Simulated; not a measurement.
All numbers were calculated with an electronic-structure code.

A structure relaxed at PBE0-D4/def2-TZVP, charge 0, multiplicity 1:

Cartesian coordinates in Å:
```
N -1.7850 0.9238 1.8094
C -1.3484 0.1344 1.0853
O -0.8330 -0.7049 0.2732
C 0.5554 -0.3076 -0.1696
O 0.9342 -1.2024 -1.0875
O 0.5132 0.9464 -0.6928
H 1.1704 -0.4092 0.7284
H 0.5267 -0.9688 -1.9317
H 0.2665 1.5883 -0.0148
```

Q: Give its formula and SMILES.

A: C2H3NO3, `N#COC(O)O`.

Q: Summarise the bond lengths by kind.

A: 1 × C–N 1.157 Å; 4 × C–O 1.277 to 1.511 Å; 1 × C–H 1.093 Å; 2 × H–O 0.966 Å.

Wall-clock times of runs on this molecule (9 atoms): PBE0-D4/def2-TZVP relaxation, 19 s; PBE0-D4/def2-TZVP vibrational analysis, 86 s. They ran on 4 threads (processor not recorded). The program was a development build.
